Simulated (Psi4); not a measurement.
# OF (SMILES [O]F) at UBP86/def2-TZVP (sweep point 7)

Aim: the vertical electron affinity of OF at UBP86/def2-TZVP (sweep point 7), from 2 runs. 

Program for the calculation: Psi4 1.11.

4 further runs of the same task are left out: 4 set aside as unsound or not needed.

### Step 1. Starting point

The species is OF (2 atoms), meant as a doublet with charge 0. SMILES: `[O]F`. Geometry: relaxed at GFN2-xTB.

Bond lengths: O1–F2 1.298 Å.

### Step 2. The energy at UBP86/def2-TZVP (sweep point 7)

run.py

```python
import psi4

psi4.set_memory(1600000000)
psi4.set_num_threads(1)
psi4.core.set_output_file('fo.out', False)

mol = psi4.geometry("""
0 2
O      0.000000     0.000000     0.000000
F      0.000000     0.000000     1.298450
units angstrom
symmetry c1
""")

psi4.set_options({
    'basis': 'def2-TZVP',
    'reference': 'uks',
    'puream': True,
    'scf_type': 'pk',
    'dft_radial_points': 150,
    'dft_spherical_points': 974,
    'maxiter': 150,
})

result = psi4.energy("BP86")
print('E =', round(result, 9))
```

On the command line:

```console
python run.py
```

fo.out:

```text
[...]
  Running in c1 symmetry.
[...]
  Nuclear repulsion =   29.343262480834841
[...]
  Multiplicity = 2
[...]
  Nalpha       = 9
  Nbeta        = 8
[...]
    Number of basis functions: 62
[...]
   @UKS iter   1:  -174.90767347174295   -1.66551e-01   6.10151e-03 ADIIS/DIIS
[...]
   @UKS iter   8:  -174.95816461939580   -1.24959e-07   8.17800e-07 DIIS
[...]
   @S^2 Observed:                7.517993786E-01
[...]
    Orbital Energies [Eh]
    ---------------------
    Alpha Occupied:
       1A    -24.394040     2A    -18.914305     3A     -1.264456
       4A     -0.860856     5A     -0.535692     6A     -0.514904
       7A     -0.481464     8A     -0.321462     9A     -0.268169
    Alpha Virtual:
      10A     -0.046842    11A      0.298135    12A      0.356759
      13A      0.360483    14A      0.380655    15A      0.479736
      16A      0.523434    17A      0.533989    18A      0.846557
      19A      1.273504    20A      1.290965    21A      1.291057
      22A      1.303746    23A      1.795221    24A      1.859292
      25A      1.859606    26A      2.165680    27A      2.199923
[...]
  @UKS Final Energy:  -174.95816461939580
   => Energetics <=
    Nuclear Repulsion Energy =             29.3432624808348415
    One-Electron Energy =                -300.4402638341346119
    Two-Electron Energy =                 115.0511540142986178
    DFT Exchange-Correlation Energy =     -18.9123172803946247
    Empirical Dispersion Energy =           0.0000000000000000
    VV10 Nonlocal Energy =                  0.0000000000000000
    Total Energy =                       -174.9581646193958022
[...]
 Multipole Moments:
 ------------------------------------------------------------------------------------
     Multipole            Electronic (a.u.)      Nuclear  (a.u.)        Total (a.u.)
 ------------------------------------------------------------------------------------
 L = 1.  Multiply by 2.5417464519 to convert [e a0] to [Debye]
 Dipole X            :         -0.0000000            0.0000000           -0.0000000
 Dipole Y            :         -0.0000000            0.0000000           -0.0000000
 Dipole Z            :          0.6989537           -0.5632697            0.1356840
 Magnitude           :                                                    0.1356840
[...]
```

On the terminal:

```text
E = -174.958164619
```

It took 6.6 s on 1 thread of Intel Xeon Platinum 8488C (Sapphire Rapids), shared host; peak memory 0.7 GiB.

### Step 3. The singlet anion

run.py

```python
import psi4

psi4.set_memory(1600000000)
psi4.set_num_threads(1)
psi4.set_output_file('psi4.out', False)

molecule = psi4.geometry("""
-1 1
O      0.000000     0.000000     0.000000
F      0.000000     0.000000     1.298450
units angstrom
symmetry c1
""")

psi4.set_options({
    'puream': True,
    'scf_type': 'pk',
    'dft_radial_points': 150,
    'dft_spherical_points': 974,
})

e, wfn = psi4.energy('bp86/def2-TZVP', return_wfn=True)
print('E =', round(e, 9))
for k, v in sorted(psi4.core.scalar_variables().items()):
    print(f'{k:45s} {v:18.10f}')
```

On the command line:

```console
python run.py
```

psi4.out:

```text
[...]
  Running in c1 symmetry.
[...]
  Nuclear repulsion =   29.343262480834841
[...]
  Multiplicity = 1
[...]
  Nalpha       = 9
  Nbeta        = 9
[...]
    Number of basis functions: 62
[...]
   @RKS iter   1:  -174.79935983608345   -5.82371e-02   1.17693e-02 ADIIS/DIIS
[...]
   @RKS iter   8:  -174.99981445701292   -1.74656e-08   2.71593e-07 DIIS
[...]
    Orbital Energies [Eh]
    ---------------------
    Doubly Occupied:
       1A    -23.979450     2A    -18.417884     3A     -0.854794
       4A     -0.428937     5A     -0.124570     6A     -0.099546
       7A     -0.099546     8A      0.146717     9A      0.146717
[...]
  @RKS Final Energy:  -174.99981445701292
   => Energetics <=
    Nuclear Repulsion Energy =             29.3432624808348415
    One-Electron Energy =                -307.4622113695658072
    Two-Electron Energy =                 122.4105808375381912
    DFT Exchange-Correlation Energy =     -19.2914464058201389
    Empirical Dispersion Energy =           0.0000000000000000
    VV10 Nonlocal Energy =                  0.0000000000000000
    Total Energy =                       -174.9998144570129170
[...]
 Multipole Moments:
 ------------------------------------------------------------------------------------
     Multipole            Electronic (a.u.)      Nuclear  (a.u.)        Total (a.u.)
 ------------------------------------------------------------------------------------
 L = 1.  Multiply by 2.5417464519 to convert [e a0] to [Debye]
 Dipole X            :         -0.0000000            0.0000000           -0.0000000
 Dipole Y            :         -0.0000000            0.0000000           -0.0000000
 Dipole Z            :          1.3906523           -0.5632697            0.8273826
 Magnitude           :                                                    0.8273826
[...]
```

On the terminal:

```text
E = -174.999814457
CURRENT ENERGY                                   -174.9998144570
CURRENT REFERENCE ENERGY                         -174.9998144570
DD SOLVATION ENERGY                                 0.0000000000
DFT FUNCTIONAL TOTAL ENERGY                      -174.9998144570
DFT TOTAL ENERGY                                 -174.9998144570
DFT VV10 ENERGY                                     0.0000000000
DFT XC ENERGY                                     -19.2914464058
GRID ELECTRONS ALPHA                                8.9999999990
GRID ELECTRONS BETA                                 8.9999999990
GRID ELECTRONS TOTAL                               17.9999999980
NUCLEAR REPULSION ENERGY                           29.3432624808
ONE-ELECTRON ENERGY                              -307.4622113696
PCM POLARIZATION ENERGY                             0.0000000000
PE ENERGY                                           0.0000000000
SCF ITERATION ENERGY                             -174.9998144570
SCF ITERATIONS                                      8.0000000000
SCF TOTAL ENERGY                                 -174.9998144570
TWO-ELECTRON ENERGY                               122.4105808375
XC GRID RADIAL POINTS                             150.0000000000
XC GRID SPHERICAL POINTS                          974.0000000000
XC GRID TOTAL POINTS                           276182.0000000000
```

Wall time 5.1 s (1 thread of Intel Xeon Platinum 8488C (Sapphire Rapids), shared host); peak memory 0.7 GiB.

### Step 4. Outcome

At UBP86/def2-TZVP (sweep point 7):

| quantity | value |
| --- | --- |
| doublet OF: total energy | -174.95816 Eh |
| doublet OF: dipole moment | 0.34 D |
| doublet OF: HOMO energy (highest over α and β) | -6.87 eV |
| doublet OF: LUMO energy (lowest over α and β) | -6.29 eV |
| doublet OF: ⟨S²⟩ | 0.752 |
| singlet anion: total energy | -174.99981 Eh |
| singlet anion: HOMO energy | 3.99 eV |
| singlet anion: LUMO energy | 9.69 eV |
| singlet anion: HOMO–LUMO gap (to an unbound level, set by the basis) | 5.70 eV |
| vertical electron affinity (to the singlet anion) | 1.133 eV |

What this shows: At fixed nuclei the extra electron is bound by 1.13 eV (109 kJ/mol). The basis has no diffuse functions, so the error can be as large as this value. The HOMO (singlet anion) lies at positive energy, 3.99 eV, as semi-local functionals often give for anions; only total energies tell whether the electron is bound.
